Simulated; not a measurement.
Reactions of C₄H₇FO, SMILES `CC(C)(F)C=O`.

Computed with an electronic-structure code on PBE0-D4/def2-TZVP structures; ΔE is electronic, products minus reactants. CCSD(T)/CBS is the MP2 limit (def2-TZVPP, def2-QZVPP) plus CCSD(T) − MP2 in def2-TZVPP, frozen cores. This one scheme is used for every species, atoms too. DFT in def2-TZVPP. Open shells (•) are unrestricted, without spin–orbit coupling. Spin–orbit coupling would lower the free atoms: a little for C, F, O. One conformer a species, not always the lowest.

```json
{"reaction": "`CC(C)(F)C=O` + H₂O → `CC(C)(O)F` + `C=O`", "CCSD(T)/CBS(def2) (eV)": "0.34"}
{"reaction": "`CC(C)(F)C=O` → `FC1CCOC1`", "CCSD(T)/CBS(def2) (eV)": "?"}
{"reaction": "`CC(C)(F)C=O` + `N#CO` → `N#COC=O` + `CC(C)F`", "CCSD(T)/CBS(def2) (eV)": "-0.02"}
{"reaction": "`CC(C)(F)C=O` + `C=CS` → `C=CSC=O` + `CC(C)F`", "CCSD(T)/CBS(def2) (eV)": "-0.23"}
{"reaction": "`CC(C)(F)C=O` + NH₃ → `CC(N)(F)C=O` + CH₄", "CCSD(T)/CBS(def2) (eV)": "?"}
{"reaction": "`CC(C)(F)C=O` + H₂O → `CC(O)(F)C=O` + CH₄", "CCSD(T)/CBS(def2) (eV)": "0.10"}
{"reaction": "`CC(C)(F)C=O` → 4 C• + F• + 7 H• + O•", "CCSD(T)/CBS(def2) (eV)": "?"}
{"reaction": "`CC(C)(F)C=O` → `C/C=C(\\F)OC`", "CCSD(T)/CBS(def2) (eV)": "0.86"}
{"reaction": "`CC(C)(F)C=O` + H₂ → `CC(C)C=O` + H–F", "CCSD(T)/CBS(def2) (eV)": "-0.88"}
{"reaction": "`CC(C)(F)C=O` + H₂ → `CC(C)F` + `C=O`", "CCSD(T)/CBS(def2) (eV)": "-0.22"}
```

(1) Fill in the missing values. (Best estimate.)

Largest T1 diagnostic: 0.017, for `N#COC=O`.

Results:

(1) Computed: `CC(C)(F)C=O` → `FC1CCOC1`: +0.28 eV; `CC(C)(F)C=O` + NH₃ → `CC(N)(F)C=O` + CH₄: +0.11 eV; `CC(C)(F)C=O` → 4 C• + F• + 7 H• + O•: +55.44 eV.

Wall times of runs on species here (2 to 13 atoms): PBE0-D4/def2-TZVPP single point (18 runs), 0.05 to 5 s each; PBE0-D4/def2-TZVP relaxation (18 runs), 0.15 to 91 s each; PBE0-D4/def2-TZVP vibrational analysis (15 runs), 0.15 s to 4.8 min each; CCSD(T)/def2-TZVPP single point (18 runs), 0.1 s to 7.5 min each. They ran on 2 to 4 threads of various AMD EPYC, Arm Neoverse and Intel Xeon processors (where recorded). Some hosts were shared, so the times are rough. The program was a development build.
